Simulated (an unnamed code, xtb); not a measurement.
PBE-D3(BJ) against CCSD(T) for [water]+, multiplicity 2. Each level is taken at its own relaxed geometries (xtb for GFN1-xTB; the unnamed code for the rest; where no basis is named, def2-TZVP; correlated levels with the program's default frozen cores; DFT functionals carry a dispersion term only where D3 is named; B3LYP without a tag has the VWN-RPA local term).

The structure compared is the lowest at CCSD(T) among those that both levels reach and that pass the checks made (modes over 15 cm⁻¹, clear bonding, no singlet with degenerate open orbitals and, where defined, T1 under 0.022 for singlets or 0.03 for open shells and <S²> within 0.1 of the pure value). Its geometry at PBE-D3(BJ):

```xyz
3

O      0.0886     0.3849     0.0000
H     -0.8500    -0.0069     0.0000
H      0.7614    -0.3780     0.0000
```
Charge +1, spin multiplicity 2.

```csv
quantity,GFN1-xTB,B3LYP/6-31G*,HF,PBE-D3(BJ),MP2,CCSD(T)
mean O–H bond (Å),1.006,1.013,0.983,1.017,1.002,?
highest mode (cm⁻¹),3128,3349,3669,3273,3460,?
harmonic zero-point energy (kcal/mol),10.34,11.62,12.60,11.31,11.88,?
```

### Question
Estimate the withheld CCSD(T) values from the levels shown.

### Answer

- mean O–H bond (Å), CCSD(T): 1.006
- highest mode (cm⁻¹), CCSD(T): 3417
- harmonic zero-point energy (kcal/mol), CCSD(T): 11.77

PBE-D3(BJ) − CCSD(T): mean O–H bond (Å) +0.012; highest mode (cm⁻¹) -144; harmonic zero-point energy (kcal/mol) -0.46.

The ab initio and DFT runs are unrestricted. Only some starts were tried; other isomers or loose complexes may lie lower. Modes are matched by rank, not by symmetry. 

CCSD(T) is a level with limits of its own, so these are differences from it and not errors. Differences are taken before rounding.
Like structures have the same bonds, angles within 12° and torsions within 30°; open shells and d-metal species must also agree within 0.045 Å and 12 % in the top mode, and such a diatomic may not be both longer by over 0.015 Å and stiffer by over 3 % at one level, to screen out the grossest mismatches of electronic state.
GFN1-xTB: This xTB method has no spin polarisation; the multiplicity only sets the occupations.
Bonds are judged by distance (1.2 times the sum of covalent radii, 1.32 for bridging hydrogen, 1.5 where pieces are held stiffly; atoms across a flat four-ring of two O, N, S or halogen bridges, and doubly bridged s-block atoms, are not joined).
